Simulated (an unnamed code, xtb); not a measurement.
**Two isomers of C2F4**

Structure a: `FC(F)=C(F)F`, a singlet. Structure b: `F[C]C(F)(F)F`, a singlet. Both are isolated molecules in the gas phase, relaxed with B3LYP/6-31G*.

a (Å):

```yaml
atoms:
  - { symbol: C, position_ang: [-1.9151, -0.6683, 0.1693] }
  - { symbol: C, position_ang: [-0.6631, -0.8327, 0.5736] }
  - { symbol: F, position_ang: [-2.4888, 0.5196, 0.0551] }
  - { symbol: F, position_ang: [-2.7084, -1.6768, -0.1578] }
  - { symbol: F, position_ang: [-0.0895, -2.0206, 0.6878] }
  - { symbol: F, position_ang: [0.1300, 0.1758, 0.9008] }
```

b (Å):

| atom | x (Å) | y (Å) | z (Å) |
| --- | --- | --- | --- |
| C | -1.1128 | -0.2955 | 0.2572 |
| C | 0.3139 | 0.3268 | 0.1619 |
| F | -2.1399 | 0.5666 | 0.2023 |
| F | 0.1171 | 1.6128 | 0.0447 |
| F | -1.1732 | -0.9612 | 1.4228 |
| F | -1.2291 | -1.1666 | -0.7593 |

Quicker runs give these differences E(b) − E(a): GFN2-xTB +58.4 kcal/mol; HF/STO-3G +39.8 kcal/mol (at GFN2-xTB geometries); r2SCAN-D4/def2-SVP +44.6 kcal/mol (at GFN2-xTB geometries).

**Question.** Estimate E(b) − E(a) at the level CCSD(T)/def2-SVP + ΔMP2/def2-TZVPP.

**Answer.** Calculated at CCSD(T)/def2-SVP + ΔMP2/def2-TZVPP: E(b) − E(a) = +38.1 kcal/mol, so structure a lies lower.

The same difference at several levels:

```csv
level,geometry,E(b) − E(a) (kcal/mol),departure from the last row (kcal/mol),"job, with rough time for the two"
GFN2-xTB,GFN2-xTB,+58.4,+20.3,optimisation
HF/STO-3G,GFN2-xTB,+39.8,+1.8,"single point, 1.5 s"
r2SCAN-D4/def2-SVP,GFN2-xTB,+44.6,+6.5,"single point, 9.6 s"
B3LYP/6-31G*,B3LYP/6-31G*,+40.7,+2.6,"optimisation, 76 s"
HF/def2-SVP,B3LYP/6-31G*,+30.9,−7.1,part of the CCSD(T) run
MP2/def2-SVP,B3LYP/6-31G*,+42.6,+4.6,part of the CCSD(T) run
CCSD(T)/def2-SVP,B3LYP/6-31G*,+38.4,+0.3,single point
CCSD(T)/def2-SVP + ΔMP2/def2-TZVPP,B3LYP/6-31G*,+38.1,,"single point, 82 s"
```

As drawn, b has 1 C–C in place of 1 C=C.

None of the levels shown reverses the order. The largest departure from CCSD(T)/def2-SVP + ΔMP2/def2-TZVPP is that of GFN2-xTB, 20.3 kcal/mol. The last row adds to CCSD(T) the change of the MP2 difference between the two basis sets, here −0.3 kcal/mol.

With harmonic frequencies from B3LYP/6-31G* (ideal gas, rigid rotor, one conformer each, 298.15 K, 1 atm): on the last row, ΔE + ΔZPE = +36.8 kcal/mol. A mode under 50 cm⁻¹ makes harmonic enthalpies and free energies unreliable, so none is given.

The correlated steps freeze 6 core orbitals. Codes used: unnamed code, xtb 6.7.1; the last row on 1 thread of AMD EPYC (Zen 3) on a shared host.

Wall-clock times with 6 atoms in the input: unnamed code (12 runs), 0.6 s to 3.5 min each. They ran on one thread of AMD EPYC (Zen 3). The machines were shared, and the unnamed code was a development build.
